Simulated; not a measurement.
## Molecular dynamics of H₇NSi₂

Input file:

```yaml
crystal:
  periodic: [false, false, false]
  atoms:
    - { symbol: Si, position_ang: [-0.018153, -0.15022, 0.101207] }
    - { symbol: H, position_ang: [0.021862, -0.437217, 1.550879] }
    - { symbol: Si, position_ang: [2.147377, -0.012012, -0.760097] }
    - { symbol: H, position_ang: [2.935542, -1.220066, -0.436125] }
    - { symbol: H, position_ang: [2.114912, 0.131207, -2.234086] }
    - { symbol: H, position_ang: [2.848405, 1.166205, -0.203046] }
    - { symbol: H, position_ang: [-0.664684, 1.181412, -0.043097] }
    - { symbol: "N", position_ang: [-0.838033, -1.466291, -0.664204] }
    - { symbol: H, position_ang: [-1.711479, -1.788004, -0.287365] }
    - { symbol: H, position_ang: [-0.842149, -1.534514, -1.665567] }
basis:
  gaussian: { orbitals: "6-31G*" }
hamiltonian:
  xc: { name: BHLYP }
  dispersion: d4
md:
  timestep: 1.0
  n_steps: 500
  ensemble: nvt_langevin
  temperature: 400.0
  initial_velocities: maxwell_boltzmann
  seed: 697407
  friction: 0.005
```

Run as:

```bash
$ dft run input.yaml --threads 2 --pin off --max-ram 3072MiB --backend cpu --events-out ev --progress --plain --runs-dir out
```

It starts from a relaxed structure.

Output, in part (step lines, the closing report, with atoms numbered from 0):

```
md step     0: t =     0.00 fs  T =   360.0 K  F+E_penalty+E_count = -17357.77357678 eV  E_kin = 0.465336 eV  (24 SCF iters)
[... lines left out ...]
Total energy: -17357.53400062 eV, -637.8776091636 hartree
Atom 0 at     0.278104     0.972169     0.126770 Å, force    -0.142043     0.338567     0.003073 eV/Å
Atom 1 at     0.092307     1.492001     1.492538 Å, force    -0.158105    -0.086180     0.287776 eV/Å
Atom 2 at     1.875443    -0.690491     0.307320 Å, force    -0.031850    -0.731733    -0.083388 eV/Å
Atom 3 at     1.490451    -1.834222     1.181776 Å, force    -0.106755     0.153984    -0.110133 eV/Å
Atom 4 at     2.300845    -1.352867    -1.005266 Å, force     0.039363     0.662013     0.752092 eV/Å
Atom 5 at     2.889633     0.052554     1.104291 Å, force     0.293117    -0.218625    -0.426258 eV/Å
Atom 6 at     0.980358     2.101064    -0.504437 Å, force    -0.030067     0.115813    -0.390019 eV/Å
Atom 7 at    -1.157180     0.486337    -0.676678 Å, force    -0.156348    -1.448470    -0.242601 eV/Å
Atom 8 at    -1.319133    -0.524803    -0.753941 Å, force    -0.006021     1.133552    -0.010431 eV/Å
Atom 9 at    -1.909607     1.019216    -1.077474 Å, force     0.298709     0.081078     0.219889 eV/Å
Dipole moment:    -0.282527    -0.086129    -0.190658 e Å
```

The steps, from the saved trajectory:

```
time (fs)  T (K)  potential energy less start (eV)
      0.0    360                             0.000
     16.0    292                             0.217
     32.0    208                             0.341
     48.0    271                             0.282
     64.0    281                             0.296
     80.0    371                             0.223
     96.0    370                             0.237
    112.0    310                             0.399
    128.0    431                             0.415
    144.0    590                             0.205
    160.0    315                             0.441
    176.0    372                             0.265
    192.0    261                             0.403
    208.0    287                             0.387
    224.0    367                             0.390
    240.0    375                             0.271
    256.0    313                             0.415
    272.0    446                             0.292
    288.0    377                             0.378
    304.0    376                             0.337
    320.0    212                             0.370
    336.0    269                             0.317
    352.0    278                             0.393
    368.0    332                             0.351
    384.0    282                             0.480
    400.0    360                             0.354
    416.0    367                             0.373
    432.0    309                             0.423
    448.0    316                             0.371
    464.0    332                             0.334
    480.0    383                             0.352
    496.0    355                             0.292
```

The run went to its last step. The mean temperature of the second half is 17 % below the set value. A run of 0.5 ps of so small a system gives no equilibrium averages.

The same pairs are bonded in the first frame and the last. Pairs count as bonded within 1.25 times the sum of covalent radii (0.12 Å more for H–H).

Last frame:

```xyz
10
Properties=species:S:1:pos:R:3
Si 0.278 0.972 0.127
H 0.092 1.492 1.492
Si 1.875 -0.691 0.307
H 1.490 -1.834 1.182
H 2.301 -1.353 -1.005
H 2.890 0.053 1.104
H 0.980 2.101 -0.504
N -1.157 0.486 -0.677
H -1.319 -0.525 -0.754
H -1.910 1.019 -1.077
```

Run time: 13 min on 2 threads of Arm Neoverse V2 (shared host), peak memory 0.12 GiB.
